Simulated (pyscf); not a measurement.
`[O]=[SiH][OH]` + `[OH2]` + `[H]` [doublet] → `[O][SiH]([OH])[OH]` [doublet] + `[H][H]`, a hydrogen abstraction from water by H• as the water's oxygen binds to silicon (doublet surface; H–O broken, O–Si, H–H formed). PySCF, gas phase, ωB97X-D3(BJ)/def2-SVP geometries. Energies in kJ/mol from the separated reactants.

Small-basis levels: PySCF, no dispersion term, spherical d functions. AM1 to PM7: differences of heats of formation from MOPAC, which are fitted to 298 K values and so differ in kind from electronic energies by zero-point and thermal terms. Open shells are spin-unrestricted. 

```
level                   barrier  reaction energy
----------------------  -------  ---------------
HF/STO-3G                -198.8           -527.4
HF/3-21G                  -60.8           -390.0
MP2/6-31G*                 12.4           -171.3
SVWN5/6-31G*             -175.1           -220.0
B3LYP/3-21G              -185.5           -314.9
B3LYP/LANL2DZ            -101.6           -235.2
PBE/def2-SVP             -113.1           -192.4
PM3                       -53.3           -314.6
PM6                      -120.8           -245.9
ωB97M-D3(BJ)/def2-TZVP    -29.5           -212.2
```

Against the last row the barrier runs from -169.4 (HF/STO-3G) to +41.9 kJ/mol (MP2/6-31G*). ωB97M-D3(BJ)/def2-TZVP has limits of its own. On the reactant side the descent ends in an adduct with a O–Si contact, 88.6 kJ/mol under the separated species and 57.0 kJ/mol under the saddle at ωB97X-D3(BJ)/def2-TZVP. At ωB97M-D3(BJ) the saddle lies under the separated reactants, which points to a path from their complex (located at ωB97X-D3(BJ) alone). What is counted as formed (O–Si) is already present as a longer contact in the reactant adduct; forming that adduct is a step of its own. From the product side, O=Si(OH)–OH + H• + H₂ lies, by one bond made or cut, 66.0 kJ/mol under this saddle at ωB97M-D3(BJ)/def2-TZVP. O=SiH–OH lies 41.2 kJ/mol over its isomer HO–Si:–OH [singlet] (electronic energy, ωB97M-D3(BJ)/def2-TZVP). •O–SiH(OH)–OH lies 92.7 kJ/mol over its isomer HO–Si•(OH)–OH (electronic energy, ωB97M-D3(BJ)/def2-TZVP). This is the saddle that the search found; another between the same sides may lie lower.
